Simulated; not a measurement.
**Chalcopyrite ZnSnAs2**

Computed with PBE-D3(BJ) (plane waves, PAW).

Settings: plane-wave cutoff 520 eV, scalar-relativistic PAW data made under PBE.

Cell: relaxed at this level.

equilibrium volume per atom: 25.22 Å³/atom
lattice constant a: 5.855 Å
lattice parameter c: 11.772 Å

Note: the bulk modulus comes from volumes at which shape and atoms were relaxed.

Spin–orbit coupling is not included.

Static lattice: no zero-point or thermal effects.

Computing time: roughly 17 core-minutes.
